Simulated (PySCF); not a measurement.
Homolysis of single bonds, series allenyl-X. Gas-phase values, no solvent. One relaxed conformer stands for each flexible species; it need not be the lowest. Strings in code marks are SMILES.

A: whole molecule (`C#CC=C=C`)
B: radical fragment (`[NH2]`)
C: radical fragment (`[CH]=O`)
D: radical fragment (`[SeH]`)
E: radical fragment (`[OH]`)
F: radical fragment (`[CH2]C=C=C`)

### Question
Rank these by dipole moment (lowest first), as ωB97X-D3(BJ)/def2-TZVP // B3LYP-D3(BJ)/def2-TZVP (PySCF) gives it.

### Answer
F (0.13 D), D (0.60 D), A (0.78 D), C (1.68 D), E (1.78 D), B (1.97 D)
